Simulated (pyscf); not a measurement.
•HC=CH–CH₃ → H₂C=C•–CH₃, a hydrogen shift (doublet surface; C–H broken, C–H formed). Single points on ωB97X-D3(BJ)/def2-SVP structures (PySCF, gas phase). Correlated levels are frozen-core, on RHF or UHF. ΔMP2 is the change of the MP2 total energy from the triple- to the quadruple-zeta basis. Energies in eV from the reactant's lowest minimum found.

Small-basis levels: PySCF, no dispersion term, spherical d functions. AM1 to PM7: differences of heats of formation from MOPAC. Open shells are spin-unrestricted. 

```tsv
level	barrier	reaction energy
HF/3-21G	3.27	-0.13
MP2/6-31G*	(withheld)	-0.18
PBE/6-31G*	1.96	-0.24
B3LYP/3-21G	2.41	-0.22
B3LYP/LANL2DZ	2.28	-0.22
B3LYP/6-31G*	(withheld)	-0.22
M06-2X/6-31G*	2.23	-0.18
PM3	1.88	-0.18
PM6	2.16	-0.33
CCSD(T)/def2-TZVPP + ΔMP2(QZVPP)	(withheld)	-0.17
```

Question: Fill in the missing entries.

Answer: 
- MP2/6-31G*, barrier: 2.05
- B3LYP/6-31G*, barrier: 2.17
- CCSD(T)/def2-TZVPP + ΔMP2(QZVPP), barrier: 2.06

Against the last row the barrier runs from -0.18 (PM3) to +1.20 eV (HF/3-21G). CCSD(T)/def2-TZVPP + ΔMP2(QZVPP) has limits of its own. The same reactants have a lower exit, to HC≡CH + CH₃• (no saddle counted: cutting one bond, which may have a small barrier of its own, costs +1.34 eV at ωB97M-D3(BJ), against +2.04 eV here). •HC=CH–CH₃ lies 1.07 eV over its isomer •H₂C–CH=CH₂ (electronic energy, ωB97M-D3(BJ)). H₂C=C•–CH₃ lies 0.88 eV over its isomer •H₂C–CH=CH₂ (electronic energy, ωB97M-D3(BJ)). This is the saddle that the search found; another between the same sides may lie lower. The CCSD(T) − MP2 part came from the unnamed code, without density fitting, on the same reference. The UHF reference is spin-contaminated (<S²> of 0.98 for the reactant in 6-31G*), which can harm MP2, though its barrier here is close to the last row's.
